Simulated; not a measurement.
`CCCCS`, relaxed with RKS PBE-D4/def2-SVP from a rough embedded geometry. The force threshold is 0.03 eV/Å; the program also tests the step.

The species carries charge 0 and has multiplicity 1.

Start:

```xyz
15

C    -1.747    0.453    0.497
C    -0.337    1.047    0.645
C     0.781    0.012    0.321
C     0.791   -0.493   -1.088
S     2.200   -1.619   -1.350
H    -1.957    0.129   -0.529
H    -2.476    1.157    0.737
H    -1.816   -0.388    1.197
H    -0.234    1.425    1.642
H    -0.235    1.847   -0.081
H     1.715    0.540    0.563
H     0.692   -0.843    1.043
H    -0.101   -1.060   -1.332
H     0.857    0.290   -1.793
H     1.865   -2.498   -0.471
```

```csv
step,energy (eV),largest force (eV/Å),largest move (Å)
1,-15129.2474,2.600,0.000
2,-15129.6013,0.831,0.076
3,-15129.6420,0.152,0.058
4,-15129.6436,0.055,0.014
5,-15129.6438,0.006,0.006
```

End:

```xyz
15

C    -1.766    0.452    0.512
C    -0.355    1.039    0.614
C     0.780    0.033    0.361
C     0.817   -0.519   -1.065
S     2.250   -1.613   -1.416
H    -1.993    0.082   -0.509
H    -2.536    1.208    0.764
H    -1.897   -0.401    1.210
H    -0.213    1.474    1.626
H    -0.251    1.891   -0.095
H     1.760    0.509    0.577
H     0.689   -0.816    1.076
H    -0.117   -1.056   -1.326
H     0.923    0.307   -1.800
H     1.909   -2.590   -0.528
```

Hardware: 4 threads of an Intel Xeon 6975P-C on a shared host. Wall time 4.2 s, peak host memory 0.2 GiB.
